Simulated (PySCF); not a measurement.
One ligand Y is varied and pulled off as a radical: Zn(CH3)1–Y. All species are isolated molecules in the gas phase. One relaxed conformer stands for each flexible species; it need not be the lowest. Multiplicities are imposed; where one is given, others were not computed. Strings in code marks are SMILES.

Method: TPSSh-D3(BJ)/def2-TZVP // PBE-D3(BJ)/def2-SVP in PySCF. 

```tsv
species	coordination number	HOMO (eV)	HOMO–LUMO gap (eV)
Y = Cl ([Zn(CH3)(Cl)])	2	-7.89	7.03
Y = F ([Zn(CH3)(F)])	2	-8.09	7.21
Y = OH ([Zn(CH3)(OH)])	2	-7.06	6.38
Y = CH3 ([Zn(CH3)2])	2	-6.51	6.42
Y = OCH3	2	-6.30	5.66
Y = SH ([Zn(CH3)(SH)])	2	-6.45	5.80
free radical CH3 (`[CH3]`)	–	–	–
free radical OCH3	–	–	–
```
